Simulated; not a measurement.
System: C2HO, charge 0, multiplicity 2. SMILES: C#C[O]
Structure (B3LYP-D3(BJ)/def2-TZVP minimum search):
```
C
O 1 1.1710
C 1 1.2878 2 170.77
H 3 1.0711 1 137.10 2 180.00
```
Charge 0, spin multiplicity 2.

Wanted: enthalpy of formation at 298 K, in kcal/mol. Terms: non-relativistic; no spin-orbit coupling; dispersion terms only where a functional's name holds one; six Cartesian d functions in 6-31G* and its kin unless marked 5d; open shells spin-unrestricted. First-principles rows: single points at B3LYP-D3(BJ) geometries, with unscaled harmonic terms from B3LYP/6-31G* at its own minima, enthalpies of formation by atomisation with measured atoms. A UHF reference is markedly spin-contaminated in at least one set, which strains HF and MP2.

| species | coefficient | E at HF/6-31G*, Eh | E at PBE0/def2-TZVPD, Eh | H(298 K) - E, kcal/mol |
|---|---|---|---|---|
| C#C[O] | +1 | -151.08089 | -151.81351 | 14.62 |
| C atom | -2 | -37.68086 | -37.80543 | - |
| H atom | -1 | -0.49823 | -0.50104 | - |
| O atom | -1 | -74.78393 | -75.01925 | - |

The atoms take no thermal term, since their enthalpies of formation at 0 K are used: the result is the sum of coefficient times E, plus the molecule's thermal term, plus number times (enthalpy of formation minus H(298) - H(0)) over the atoms. Measured values of the atoms (G2/97 table in ASE), kcal/mol:

```tsv
atom	number	enthalpy of formation of the gas at 0 K	H(298) - H(0) of the element's standard state
C	2	169.98	0.25
H	1	51.63	1.01
O	1	58.99	1.04
```

Measured values: Active Thermochemical Tables 1.112 (ions: stationary electron), as tabulated in the package chemicals; they hold spin-orbit and core effects, anharmonicity.  Value to compare with, the measured value: 42.5 kcal/mol. 1 Eh = 627.5095 kcal/mol.

**Question.** Compute it at each level from the table, and compare with the measured value.

**Answer.** 
- HF/6-31G*: the sum of coefficient times E is -0.43701 Eh, or -274.23 kcal/mol; the thermal terms add 14.62; the atoms' measured terms add 448.03. Result: 188.4 kcal/mol. Its error against the measured value is 145.9 kcal/mol.
- PBE0/def2-TZVPD: the sum of coefficient times E is -0.68236 Eh, or -428.19 kcal/mol; the thermal terms add 14.62; the atoms' measured terms add 448.03. Result: 34.5 kcal/mol. Its error against the measured value is -8.0 kcal/mol.
